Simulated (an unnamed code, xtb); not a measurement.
Breaking the Si1–Si2 bond in Si2H6 (SMILES [SiH3][SiH3]) (multiplicity 1 held, fragments rigid). Energies count from the point at 2.344 Å.
Geometry at that point (charge 0, multiplicity 1):
```xyz
8

Si    -1.1682     0.0953    -0.0150
Si     1.1682    -0.0953     0.0150
H     -1.7482    -0.8430    -1.0066
H     -1.5671     1.4766    -0.3797
H     -1.7275    -0.2222     1.3216
H      1.5671    -1.4766     0.3797
H      1.7482     0.8430     1.0066
H      1.7275     0.2222    -1.3216
```

R- and RO- levels are restricted; in cc, def2 and unpolarised 6-31G sets they are followed outwards from rest. Curves can end on different states.

Frozen-core correlation.

The values were computed with the unnamed code with Gaussian orbitals; xtb for the GFN methods. Each number belongs to the level named beside it. The GFN methods have no spin term and hold the electronic entropy of 300 K.

Problem. One of these levels gives 59.06 kcal/mol for the energy at R = 7.502 Å. Name it.
A. R-SCS-MP2/cc-pV(D+d)Z
B. R-HF/cc-pV(D+d)Z
C. GFN2-xTB

Solution. A, R-SCS-MP2/cc-pV(D+d)Z. The others give 75.58 (GFN2-xTB), 154.29 (R-HF/cc-pV(D+d)Z)

Doubts at one or more of the structures used: a restricted determinant that unrestricted orbitals would lower (R-HF/cc-pV(D+d)Z, R-SCS-MP2/cc-pV(D+d)Z).
